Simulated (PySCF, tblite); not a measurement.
# CH9N2+, an ion with solvent molecules as drawn: NMR shifts, interaction energy, spin-spin couplings and core binding energies, part 2 of 3

tblite 0.8.0 and PySCF 2.14.0. Atoms count from 0, parts from 1. Earlier steps stand in the parts before.

## 6. Interaction energy: PBE0-D3(BJ)/def2-TZVPD

Job settings and geometry (Å):

```
{"job": {"kind": "inter", "xc": "PBE0", "basis": "def2-TZVPD", "disp": "d3bj"}, "charge": 1, "multiplicity": 1, "parts": [{"atoms": "0-4", "charge": 1, "multiplicity": 1}, {"atoms": "5-11", "charge": 0, "multiplicity": 1}]}
N      0.016493    -0.137680     0.174148
H     -0.502065     0.235052     0.969578
H      0.943459     0.285034     0.219837
H      0.149753    -1.130419     0.366227
H     -0.745525     0.123061    -1.220571
C     -0.224042     0.234652    -3.296909
N     -1.225754     0.279650    -2.207102
H      0.307768    -0.721394    -3.247242
H     -0.716746     0.333202    -4.269556
H      0.486629     1.056123    -3.158358
H     -1.717545     1.175933    -2.189131
H     -1.938151    -0.443960    -2.327378
```

Method: PBE0-D3(BJ)/def2-TZVPD interaction energy, counterpoise and uncorrected, gas phase.

The program printed:

```text
part 1, own basis, geometry of the cluster
coarse grid: 3544 points
cycle   1  E = -56.7501795977  dE =  1.247e-01  |g| = 1.370e-01  |ddm| = 1.173e+00
cycle   2  E = -56.7574687631  dE = -7.289e-03  |g| = 7.873e-02  |ddm| = 2.370e-01
cycle   3  E = -56.7583086214  dE = -8.399e-04  |g| = 6.746e-02  |ddm| = 7.332e-02
cycle   4  E = -56.7592920385  dE = -9.834e-04  |g| = 5.466e-03  |ddm| = 2.847e-02
cycle   5  E = -56.7593045265  dE = -1.249e-05  |g| = 6.289e-04  |ddm| = 4.732e-03
cycle   6  E = -56.7593045966  dE = -7.011e-08  |g| = 1.733e-04  |ddm| = 3.493e-04
final grid: 32480 points
cycle   7  E = -56.7532947216  dE = -9.838e-06  |g| = 7.306e-03  |ddm| = 1.675e-02
cycle   8  E = -56.7532772343  dE =  1.749e-05  |g| = 1.151e-02  |ddm| = 7.901e-03
cycle   9  E = -56.7533058949  dE = -2.866e-05  |g| = 1.323e-04  |ddm| = 5.047e-03
cycle  10  E = -56.7533059002  dE = -5.235e-09  |g| = 3.233e-05  |ddm| = 1.059e-04
cycle  11  E = -56.7533059005  dE = -3.142e-10  |g| = 2.618e-06  |ddm| = 2.405e-05
converged SCF energy = -56.7533059005

part 2, own basis, geometry of the cluster
coarse grid: 5248 points
cycle   1  E = -95.7571865806  dE = -5.611e-02  |g| = 3.330e-01  |ddm| = 1.726e+00
cycle   2  E = -95.7405434796  dE =  1.664e-02  |g| = 4.436e-01  |ddm| = 1.169e+00
cycle   3  E = -95.7838811762  dE = -4.334e-02  |g| = 3.479e-02  |ddm| = 5.934e-01
cycle   4  E = -95.7840765723  dE = -1.954e-04  |g| = 1.586e-02  |ddm| = 3.288e-02
cycle   5  E = -95.7841291758  dE = -5.260e-05  |g| = 3.215e-03  |ddm| = 1.007e-02
cycle   6  E = -95.7841315074  dE = -2.332e-06  |g| = 2.801e-04  |ddm| = 3.107e-03
final grid: 49064 points
cycle   7  E = -95.7774848009  dE = -2.545e-05  |g| = 6.392e-03  |ddm| = 7.376e-02
cycle   8  E = -95.7774801888  dE =  4.612e-06  |g| = 7.849e-03  |ddm| = 1.487e-02
cycle   9  E = -95.7774940266  dE = -1.384e-05  |g| = 6.161e-04  |ddm| = 7.980e-03
cycle  10  E = -95.7774940971  dE = -7.044e-08  |g| = 2.054e-04  |ddm| = 6.015e-04
cycle  11  E = -95.7774941058  dE = -8.700e-09  |g| = 2.550e-05  |ddm| = 1.336e-04
cycle  12  E = -95.7774941059  dE = -1.532e-10  |g| = 2.894e-06  |ddm| = 3.750e-05
converged SCF energy = -95.7774941059

part 1, own basis, relaxed alone
coarse grid: 3544 points
cycle   1  E = -56.8558129765  dE =  2.274e-01  |g| = 1.268e-01  |ddm| = 1.199e+00
cycle   2  E = -56.8613071238  dE = -5.494e-03  |g| = 2.916e-02  |ddm| = 1.588e-01
cycle   3  E = -56.8612912630  dE =  1.586e-05  |g| = 3.240e-02  |ddm| = 3.670e-02
cycle   4  E = -56.8614858755  dE = -1.946e-04  |g| = 5.269e-04  |ddm| = 1.220e-02
cycle   5  E = -56.8614859325  dE = -5.699e-08  |g| = 4.087e-05  |ddm| = 2.752e-04
final grid: 32480 points
cycle   6  E = -56.8539935001  dE = -2.024e-05  |g| = 6.637e-03  |ddm| = 1.830e-02
cycle   7  E = -56.8539903242  dE =  3.176e-06  |g| = 7.876e-03  |ddm| = 5.540e-03
cycle   8  E = -56.8540018356  dE = -1.151e-05  |g| = 3.928e-05  |ddm| = 3.092e-03
cycle   9  E = -56.8540018359  dE = -2.711e-10  |g| = 4.133e-06  |ddm| = 3.384e-05
converged SCF energy = -56.8540018359

part 2, own basis, relaxed alone
coarse grid: 5248 points
cycle   1  E = -95.7588237047  dE = -2.106e-02  |g| = 3.365e-01  |ddm| = 1.720e+00
cycle   2  E = -95.7420062397  dE =  1.682e-02  |g| = 4.468e-01  |ddm| = 1.108e+00
cycle   3  E = -95.7859323201  dE = -4.393e-02  |g| = 3.229e-02  |ddm| = 5.659e-01
cycle   4  E = -95.7861028653  dE = -1.705e-04  |g| = 1.437e-02  |ddm| = 3.202e-02
cycle   5  E = -95.7861450486  dE = -4.218e-05  |g| = 3.281e-03  |ddm| = 9.214e-03
cycle   6  E = -95.7861474566  dE = -2.408e-06  |g| = 2.815e-04  |ddm| = 3.112e-03
final grid: 49064 points
cycle   7  E = -95.7787844458  dE = -2.716e-05  |g| = 5.987e-03  |ddm| = 8.307e-02
cycle   8  E = -95.7787801982  dE =  4.248e-06  |g| = 7.426e-03  |ddm| = 1.331e-02
cycle   9  E = -95.7787925038  dE = -1.231e-05  |g| = 5.364e-04  |ddm| = 7.287e-03
cycle  10  E = -95.7787925558  dE = -5.207e-08  |g| = 2.048e-04  |ddm| = 5.461e-04
cycle  11  E = -95.7787925645  dE = -8.692e-09  |g| = 2.814e-05  |ddm| = 1.485e-04
cycle  12  E = -95.7787925647  dE = -1.998e-10  |g| = 3.760e-06  |ddm| = 4.895e-05
converged SCF energy = -95.7787925647

cluster
final grid: 81544 points
cycle   1  E = -152.6751098794  dE = -2.030e-01  |g| = 2.200e-01  |ddm| = 1.913e+00
cycle   2  E = -152.6832356799  dE = -8.126e-03  |g| = 1.548e-01  |ddm| = 5.485e-01
cycle   3  E = -152.6887671045  dE = -5.531e-03  |g| = 3.542e-02  |ddm| = 1.510e-01
cycle   4  E = -152.6889909977  dE = -2.239e-04  |g| = 9.499e-03  |ddm| = 2.347e-02
cycle   5  E = -152.6890095633  dE = -1.857e-05  |g| = 1.383e-03  |ddm| = 1.045e-02
cycle   6  E = -152.6890099582  dE = -3.949e-07  |g| = 4.649e-04  |ddm| = 2.184e-03
cycle   7  E = -152.6890100072  dE = -4.894e-08  |g| = 9.987e-05  |ddm| = 4.297e-04
cycle   8  E = -152.6890100091  dE = -1.910e-09  |g| = 4.019e-05  |ddm| = 1.257e-04
cycle   9  E = -152.6890100094  dE = -3.141e-10  |g| = 7.274e-06  |ddm| = 2.679e-05
converged SCF energy = -152.6890100094

part 1 in the basis of the cluster
final grid: 81544 points
cycle   1  E = -56.7534740911  dE = -1.806e-04  |g| = 1.049e-03  |ddm| = 7.314e-01
cycle   2  E = -56.7534743964  dE = -3.053e-07  |g| = 7.373e-05  |ddm| = 3.794e-02
cycle   3  E = -56.7534743981  dE = -1.656e-09  |g| = 3.501e-05  |ddm| = 1.976e-03
cycle   4  E = -56.7534743985  dE = -3.842e-10  |g| = 1.900e-05  |ddm| = 4.318e-05
converged SCF energy = -56.7534743985

part 2 in the basis of the cluster
final grid: 81544 points
cycle   1  E = -95.7776991927  dE = -2.080e-04  |g| = 1.402e-03  |ddm| = 1.243e+00
cycle   2  E = -95.7777002973  dE = -1.105e-06  |g| = 7.376e-04  |ddm| = 7.449e-02
cycle   3  E = -95.7777003524  dE = -5.507e-08  |g| = 5.891e-04  |ddm| = 4.073e-03
cycle   4  E = -95.7777004234  dE = -7.101e-08  |g| = 2.594e-05  |ddm| = 1.693e-03
cycle   5  E = -95.7777004236  dE = -1.521e-10  |g| = 1.305e-05  |ddm| = 7.307e-05
converged SCF energy = -95.7777004236

Interaction energy (kcal/mol)
  counterpoise     -100.088
  uncorrected      -100.332
  dispersion part    -1.044
  deformation        63.909
  binding           -36.178

Decomposition of the uncorrected value (kcal/mol)
  electrostatic     -62.981
  Pauli              99.829
  orbital          -136.136
  dispersion         -1.044

Charge of each part in the cluster: 0.669 0.331
```

Run time: 24 s. Hardware: 1 thread of Arm Neoverse V1, shared host; peak memory 0.61 GiB.

Counterpoise interaction energy: -100.1 kcal/mol.

At this geometry H4 has moved to N6 of another part (1.11 Å), so this energy is mostly that of cutting a chemical bond between strained fragments, not an intermolecular interaction.

## 7. J couplings: B3LYP/pcJ-1

Settings changed since step 6:

```diff
@@ -1,2 +1,2 @@
-{"job": {"kind": "inter", "xc": "PBE0", "basis": "def2-TZVPD", "disp": "d3bj"}, "charge": 1, "multiplicity": 1, "parts": [{"atoms": "0-4", "charge": 1, "multiplicity": 1}, {"atoms": "5-11", "charge": 0, "multiplicity": 1}]}
+{"job": {"kind": "j", "xc": "B3LYP", "basis": "pcJ-1"}, "charge": 1, "multiplicity": 1, "parts": [{"atoms": "0-4", "charge": 1, "multiplicity": 1}, {"atoms": "5-11", "charge": 0, "multiplicity": 1}]}
 N      0.016493    -0.137680     0.174148
```

Method: B3LYP/pcJ-1 indirect spin-spin coupling, non-relativistic, gas phase.

The program printed:

```text
coarse grid: 8792 points
cycle   1  E = -152.7927342765  dE =  1.392e-01  |g| = 3.506e-01  |ddm| = 2.145e+00
cycle   2  E = -152.7792821674  dE =  1.345e-02  |g| = 4.385e-01  |ddm| = 5.366e-01
cycle   3  E = -152.8183855510  dE = -3.910e-02  |g| = 5.005e-02  |ddm| = 3.001e-01
cycle   4  E = -152.8187842036  dE = -3.987e-04  |g| = 2.012e-02  |ddm| = 3.748e-02
cycle   5  E = -152.8188663867  dE = -8.218e-05  |g| = 4.516e-03  |ddm| = 1.352e-02
cycle   6  E = -152.8188705860  dE = -4.199e-06  |g| = 9.662e-04  |ddm| = 3.099e-03
final grid: 81544 points
cycle   7  E = -152.8344251706  dE = -5.433e-05  |g| = 7.549e-03  |ddm| = 1.306e-02
cycle   8  E = -152.8344172070  dE =  7.964e-06  |g| = 9.997e-03  |ddm| = 9.784e-03
cycle   9  E = -152.8344370224  dE = -1.982e-05  |g| = 4.604e-04  |ddm| = 5.440e-03
cycle  10  E = -152.8344370419  dE = -1.947e-08  |g| = 3.565e-04  |ddm| = 4.908e-04
cycle  11  E = -152.8344370687  dE = -2.682e-08  |g| = 4.721e-05  |ddm| = 2.285e-04
cycle  12  E = -152.8344370690  dE = -3.458e-10  |g| = 1.884e-05  |ddm| = 3.270e-05
converged SCF energy = -152.8344370690

Indirect spin-spin couplings (Hz)
  i      j    bonds     total        FC       PSO       DSO        SD
  0 N    1 H    1    -67.153   -64.251    -2.682    -0.102    -0.118
  0 N    2 H    1    -67.160   -64.247    -2.689    -0.105    -0.120
  0 N    3 H    1    -66.929   -64.010    -2.696    -0.104    -0.119
  0 N    4 H   99     -0.267    -0.162     0.597    -0.380    -0.322
  0 N    5 C   99      0.361     0.371    -0.018     0.004     0.004
  0 N    6 N   99     11.937    11.896    -0.093     0.005     0.129
  0 N    8 H   99     -0.364    -0.368    -0.099     0.109    -0.007
  0 N   10 H   99      0.976     0.991    -0.041     0.062    -0.036
  0 N   11 H   99      1.034     1.043    -0.037     0.057    -0.030
  1 H    2 H    2    -13.842   -14.009     5.005    -4.838         -
  1 H    3 H    2    -13.845   -14.013     5.009    -4.840         -
  1 H    4 H   99     -0.368    -0.331     0.544    -0.581         -
  1 H    5 C   99      0.181     0.196     0.291    -0.304    -0.002
  1 H    6 N   99      0.851     0.873    -0.044     0.070    -0.048
  1 H    8 H   99     -0.160    -0.070     1.225    -1.315         -
  2 H    3 H    2    -13.752   -13.925     5.003    -4.830         -
  2 H    4 H   99     -0.343    -0.294     0.640    -0.689         -
  2 H    6 N   99      0.641     0.643    -0.035     0.072    -0.040
  3 H    4 H   99     -0.370    -0.322     0.565    -0.612         -
  3 H    6 N   99      0.768     0.781    -0.040     0.067    -0.040
  4 H    5 C    2     -2.538    -2.611     0.440    -0.315    -0.052
  4 H    6 N    1    -63.612   -62.767    -0.463    -0.296    -0.087
  4 H    7 H    3      3.245     3.367     0.196    -0.319         -
  4 H    8 H    3     13.587    13.606     3.146    -3.165         -
  4 H    9 H    3      2.294     2.427     0.401    -0.534         -
  4 H   10 H    2    -11.231   -11.212     3.395    -3.415         -
  4 H   11 H    2    -11.651   -11.630     3.319    -3.339         -
  5 C    6 N    1     -5.460    -3.800    -0.623    -0.057    -0.981
  5 C    7 H    1    151.798   150.572     0.483     0.537     0.205
  5 C    8 H    1    154.867   153.670     0.456     0.519     0.223
  5 C    9 H    1    151.937   150.713     0.483     0.535     0.206
  5 C   10 H    2     -2.754    -2.926     0.683    -0.527     0.016
  5 C   11 H    2     -2.786    -2.959     0.682    -0.524     0.015
  6 N    7 H    2     -0.650    -0.540    -0.245     0.117     0.018
  6 N    8 H    2      0.670     0.723    -0.224     0.139     0.031
  6 N    9 H    2     -0.536    -0.424    -0.247     0.118     0.018
  6 N   10 H    1    -75.625   -73.443    -1.957    -0.214    -0.011
  6 N   11 H    1    -75.224   -73.037    -1.965    -0.214    -0.008
  7 H   10 H    3     17.320    17.422     3.704    -3.806         -
  7 H   11 H    3      2.524     2.720     0.915    -1.110         -
  8 H   10 H    3      2.489     2.716     0.946    -1.173         -
  8 H   11 H    3      3.669     3.882     0.772    -0.986         -
  9 H   10 H    3      3.647     3.832     0.753    -0.937         -
  9 H   11 H    3     17.325    17.426     3.705    -3.807         -
 10 H   11 H    2    -14.456   -14.524     4.568    -4.501         -

== part 1 alone, relaxed ==
coarse grid: 3544 points
cycle   1  E = -56.9001014475  dE =  2.238e-01  |g| = 1.182e-01  |ddm| = 1.238e+00
cycle   2  E = -56.9042504042  dE = -4.149e-03  |g| = 1.734e-02  |ddm| = 1.581e-01
cycle   3  E = -56.9042529068  dE = -2.503e-06  |g| = 1.368e-02  |ddm| = 1.025e-02
cycle   4  E = -56.9042856321  dE = -3.273e-05  |g| = 2.747e-03  |ddm| = 6.587e-03
cycle   5  E = -56.9042870888  dE = -1.457e-06  |g| = 9.146e-05  |ddm| = 1.196e-03
final grid: 32480 points
cycle   6  E = -56.9060991687  dE = -1.517e-05  |g| = 5.949e-03  |ddm| = 6.968e-03
cycle   7  E = -56.9060947528  dE =  4.416e-06  |g| = 7.820e-03  |ddm| = 5.618e-03
cycle   8  E = -56.9061060469  dE = -1.129e-05  |g| = 1.072e-04  |ddm| = 3.084e-03
cycle   9  E = -56.9061060490  dE = -2.098e-09  |g| = 3.444e-06  |ddm| = 4.377e-05
cycle  10  E = -56.9061060490  dE = -2.018e-12  |g| = 1.085e-06  |ddm| = 2.862e-06
converged SCF energy = -56.9061060490

Indirect spin-spin couplings (Hz)
  i      j    bonds     total        FC       PSO       DSO        SD
  0 N    1 H    1    -81.121   -79.378    -1.684    -0.058    -0.002
  0 N    2 H    1    -81.116   -79.373    -1.684    -0.058    -0.001
  0 N    3 H    1    -81.099   -79.356    -1.684    -0.058    -0.002
  0 N    4 H    1    -81.117   -79.374    -1.684    -0.058    -0.001
  1 H    2 H    2    -13.340   -13.551     5.276    -5.531     0.465
  1 H    3 H    2    -13.337   -13.547     5.277    -5.531     0.465
  1 H    4 H    2    -13.338   -13.549     5.277    -5.531     0.465
  2 H    3 H    2    -13.338   -13.549     5.277    -5.531     0.465
  2 H    4 H    2    -13.341   -13.552     5.276    -5.531     0.465
  3 H    4 H    2    -13.338   -13.549     5.277    -5.531     0.465

== part 2 alone, relaxed ==
coarse grid: 5248 points
cycle   1  E = -95.8213300229  dE = -2.490e-02  |g| = 3.816e-01  |ddm| = 1.742e+00
cycle   2  E = -95.7994279046  dE =  2.190e-02  |g| = 5.060e-01  |ddm| = 6.491e-01
cycle   3  E = -95.8546643859  dE = -5.524e-02  |g| = 3.438e-02  |ddm| = 3.567e-01
cycle   4  E = -95.8548308923  dE = -1.665e-04  |g| = 1.594e-02  |ddm| = 2.703e-02
cycle   5  E = -95.8548808988  dE = -5.001e-05  |g| = 4.292e-03  |ddm| = 1.072e-02
cycle   6  E = -95.8548848627  dE = -3.964e-06  |g| = 2.238e-04  |ddm| = 2.534e-03
final grid: 49064 points
cycle   7  E = -95.8678382705  dE = -3.231e-05  |g| = 4.558e-03  |ddm| = 9.549e-03
cycle   8  E = -95.8678352995  dE =  2.971e-06  |g| = 5.884e-03  |ddm| = 6.701e-03
cycle   9  E = -95.8678430579  dE = -7.758e-06  |g| = 3.231e-04  |ddm| = 3.843e-03
cycle  10  E = -95.8678430648  dE = -6.809e-09  |g| = 2.602e-04  |ddm| = 3.032e-04
cycle  11  E = -95.8678430783  dE = -1.358e-08  |g| = 1.820e-05  |ddm| = 1.419e-04
cycle  12  E = -95.8678430784  dE = -6.511e-11  |g| = 2.139e-06  |ddm| = 1.482e-05
converged SCF energy = -95.8678430784

Indirect spin-spin couplings (Hz)
  i      j    bonds     total        FC       PSO       DSO        SD
  0 C    1 N    1     -5.165    -4.284    -0.129    -0.048    -0.704
  0 C    2 H    1    139.494   137.954     0.840     0.557     0.143
  0 C    3 H    1    133.367   131.772     0.904     0.564     0.127
  0 C    4 H    1    139.487   137.946     0.840     0.557     0.143
  0 C    5 H    2     -2.023    -2.120     0.623    -0.590     0.065
  0 C    6 H    2     -2.023    -2.120     0.623    -0.590     0.065
  1 N    2 H    2     -3.069    -2.940    -0.276     0.145     0.003
  1 N    3 H    2      0.287     0.339    -0.278     0.200     0.025
  1 N    4 H    2     -3.062    -2.934    -0.276     0.145     0.003
  1 N    5 H    1    -67.399   -63.984    -2.980    -0.203    -0.232
  1 N    6 H    1    -67.397   -63.981    -2.980    -0.203    -0.232
  2 H    5 H    3     18.781    18.959     3.806    -3.965    -0.019
  2 H    6 H    3      3.142     3.239     1.014    -1.193     0.081
  3 H    5 H    3      2.120     2.311     1.121    -1.376     0.064
  3 H    6 H    3      2.127     2.318     1.120    -1.375     0.064
  4 H    5 H    3      3.150     3.247     1.013    -1.192     0.082
  4 H    6 H    3     18.780    18.957     3.806    -3.965    -0.019
  5 H    6 H    2     -8.555    -9.757     5.436    -4.725     0.490
```

Wall time 19 s (1 thread of Arm Neoverse V1, shared host); peak memory 0.75 GiB.

Beyond four bonds or across contacts, the largest of 1 Hz or more: N0–N6 11.9 Hz, N0–H11 1.0 Hz.

A choice of the couplings up to four bonds, sorted by the number of bonds; isotopes 13C, 1H, 15N:

| pair | bonds | J (Hz) | Fermi contact (Hz) | dihedral (°) |
| --- | --- | --- | --- | --- |
| C5–H8 | 1 | 154.9 | 153.7 | – |
| C5–H9 | 1 | 151.9 | 150.7 | – |
| C5–H7 | 1 | 151.8 | 150.6 | – |
| N6–H10 | 1 | -75.6 | -73.4 | – |
| N6–H11 | 1 | -75.2 | -73.0 | – |
| N0–H2 | 1 | -67.2 | -64.2 | – |
| N0–H1 | 1 | -67.2 | -64.3 | – |
| N0–H3 | 1 | -66.9 | -64.0 | – |
| H4–N6 | 1 | -63.6 | -62.8 | – |
| H10–H11 | 2 | -14.5 | -14.5 | – |
| H1–H3 | 2 | -13.8 | -14.0 | – |
| H1–H2 | 2 | -13.8 | -14.0 | – |
| H2–H3 | 2 | -13.8 | -13.9 | – |
| H4–H11 | 2 | -11.7 | -11.6 | – |
| H4–H10 | 2 | -11.2 | -11.2 | – |
| C5–H11 | 2 | -2.8 | -3.0 | – |
| C5–H10 | 2 | -2.8 | -2.9 | – |
| H4–C5 | 2 | -2.5 | -2.6 | – |
| H9–H11 | 3 | 17.3 | 17.4 | 177 |
| H7–H10 | 3 | 17.3 | 17.4 | 177 |
| H4–H8 | 3 | 13.6 | 13.6 | 177 |
| H8–H11 | 3 | 3.7 | 3.9 | 57 |
| H9–H10 | 3 | 3.6 | 3.8 | 58 |
| H4–H7 | 3 | 3.2 | 3.4 | 56 |
| H7–H11 | 3 | 2.5 | 2.7 | -64 |
| H8–H10 | 3 | 2.5 | 2.7 | -62 |
| H4–H9 | 3 | 2.3 | 2.4 | -63 |

The spin-dipole term was solved for some atoms only; pairs without it lack that part.

Quadrupole couplings from the field gradients of the same density:

| atom | isotope | eQq/h (MHz) | η |
| --- | --- | --- | --- |
| N0 | 14N | -3.471 | 0.00 |
| N6 | 14N | -1.853 | 0.19 |

(Continued in part 3 of 3.)
